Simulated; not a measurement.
**[Cl···H···SiH2], singlet in cc-pVDZ: errors against RCCSDT(Q)**

Geometry: a point of a hydrogen-transfer path between rigid fragments, not a stationary point.

```yaml
atoms:
  - { symbol: Cl, position_ang: [-1.4510, 0.0265, 0.0000] }
  - { symbol: H, position_ang: [-0.0010, 0.0265, 0.0000] }
  - { symbol: Si, position_ang: [1.6680, 0.0265, 0.0000] }
  - { symbol: H, position_ang: [2.2802, -0.8478, 1.0900] }
  - { symbol: H, position_ang: [2.2802, -0.8478, -1.0900] }
```

Basis cc-pVDZ. Correlated methods freeze the noble-gas cores, which leaves 14 electrons in 41 orbitals. R marks a restricted (for open shells ROHF) determinant, U an unrestricted one. Active spaces: valence = (14e, 11o) chosen from the atoms' valence shells; pair = (2e, 2o) about the gap.

Full CI isn't at hand for all of this; RCCSDT(Q) serves as the reference, and is uncertain by about the last step of the cluster series. The frozen core follows each run's orbitals, which can shift R against U totals by a few meV.

Unrestricted rows (U) aren't spin-pure: their determinants' ⟨S²⟩ exceeds S(S+1) by up to 0.63, so they mix in states of higher spin.

The UHF ⟨S²⟩ is 0.635 and the T1 diagnostic (RCCSD) is 0.0145. The largest doubles amplitude (RCCSD) is 0.138.

| level | E − E(RCCSDT(Q)) (kJ/mol) | share of correlation (%) | wall time |
| --- | --- | --- | --- |
| RHF | 797.0 | 0.00 | – |
| UHF | 767.0 | 3.76 | – |
| RMP2 | 132.8 | 83.33 | – |
| UMP2 | 153.1 | 80.79 | – |
| CISD | 103.9 | 86.96 | 1.1 s |
| RCCSD | 26.6 | 96.66 | – |
| UCCSD | 31.5 | 96.04 | – |
| RCCSD(T) | 5.3 | 99.33 | 1.8 s |
| UCCSD(T) | 10.5 | 98.69 | 8 s |
| BCCD(T) | 5.3 | 99.34 | 0.84 s |
| RCCSDT | 1.9 | 99.77 | – |
| UCCSDT | 2.5 | 99.68 | – |
| UCCSDT(Q) | 0.1 | 99.99 | 57 s |
| CASSCF (pair space) | 735.6 | 7.70 | – |
| NEVPT2 (pair space) | 116.2 | 85.42 | 0.78 s |
| MRCISD (pair space) | 81.7 | 89.75 | – |
| MRCISD+Q (pair space) | 8.0 | 98.99 | 0.99 s |
| CASSCF (valence space) | 597.5 | 25.03 | – |
| NEVPT2 (valence space) | 144.6 | 81.86 | 7 s |

The correlation energy at RCCSDT(Q), counted from RHF, is -8.260 eV. That run took 12 s on 1 thread of Arm Neoverse V2, shared host.

Times hold each run's SCF and search for its determinant on a shared host, so for small cases they say little of a method's own cost; they ran on 1 thread of Arm Neoverse V2.

Natural occupations of CASSCF (valence space) about the gap: 1.999 1.983 1.975 1.973 1.864 0.138 0.027 0.024 0.019; effectively unpaired electrons, Σ n²(2−n)², 0.14.
